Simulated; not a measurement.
## Relaxing CrCu2

Computed with an electronic-structure code, DFT PBE, scalar-relativistic, plane waves, PAW. Cutoff 420 eV, Γ-centred k mesh, Gaussian smearing, collinear spin, first started from parallel moments.

The start puts CrCu2 on the 2H molybdenite structure type (P6_3/mmc, No. 194), with Cr in place of Mo, Cu in place of S, at a guessed volume.

```yaml
crystal:
  lattice:
    - [2.74984, 0.00000, 0.00000]
    - [-1.37492, 2.38143, 0.00000]
    - [0.00000, 0.00000, 10.69574]
  atoms:
    - { symbol: Cr, position: [0.33333, 0.66667, 0.25000] }
    - { symbol: Cr, position: [0.66667, 0.33333, 0.75000] }
    - { symbol: Cu, position: [0.33333, 0.66667, 0.62750] }
    - { symbol: Cu, position: [0.66667, 0.33333, 0.12750] }
    - { symbol: Cu, position: [0.33333, 0.66667, 0.87250] }
    - { symbol: Cu, position: [0.66667, 0.33333, 0.37250] }
```

Steps on the 6×6×2 mesh (6 atoms). 11 of 11 steps are shown, and the free energy counts from the last. Trial steps that were taken back and renewals of the plane-wave basis can be among the rows.

| step | ΔF (meV/atom) | V (Å³/atom) | P (GPa) | largest force component (eV/Å) |
| --- | --- | --- | --- | --- |
| 1 | 1803.5 | 11.67 | 77.92 | 9.172 |
| 2 | 709.3 | 12.67 | 20.56 | 4.002 |
| 3 | 235.9 | 12.39 | 2.77 | 1.449 |
| 4 | 72.5 | 11.96 | 0.39 | 0.120 |
| 5 | 22.4 | 11.87 | -1.18 | 0.044 |
| 6 | 21.0 | 11.52 | 4.08 | 0.081 |
| 7 | 18.3 | 11.76 | -0.08 | 0.036 |
| 8 | 4.4 | 11.76 | 2.00 | 0.037 |
| 9 | 0.5 | 11.85 | 0.71 | 0.001 |
| 10 | 0.1 | 11.92 | -0.19 | 0.003 |
| 11 | 0.0 | 11.92 | -0.21 | 0.003 |

A final relaxation ran on a 18×18×4 mesh. The relaxed crystal, P6_3/mmc (No. 194):

```
Cr Cu
1.0
     2.51591    0.00000    0.00000
    -1.25796    2.17885    0.00000
     0.00000    0.00000   12.98457
Cr Cu
2 4
Direct
  0.33333 0.66667 0.25000
  0.66667 0.33333 0.75000
  0.33333 0.66667 0.58332
  0.66667 0.33333 0.08332
  0.33333 0.66667 0.91668
  0.66667 0.33333 0.41668
```

For CrCu2, the volume per atom is 11.86 Å³, the density is 8.36 g/cm³ and the energy over the elements is 0.26 eV/atom. The gap on the 18×18×4 mesh is 0 eV (a metal). The net moment per atom is 0.00 μB. The largest site moment is 0.00 μB.

Energies over the elements count from the elements' standard structures at the same level, with no empirical corrections.

The final run used a 18×18×4 mesh on its 6-atom cell and 0.10 eV smearing. The k mesh leaves about 4 meV/atom of noise in metals.

Symmetry constrained the relaxation, so the result can be a saddle point.

Cost: 3 runs of about 9 core-minutes in all, on Arm Neoverse V1 (shared hosts).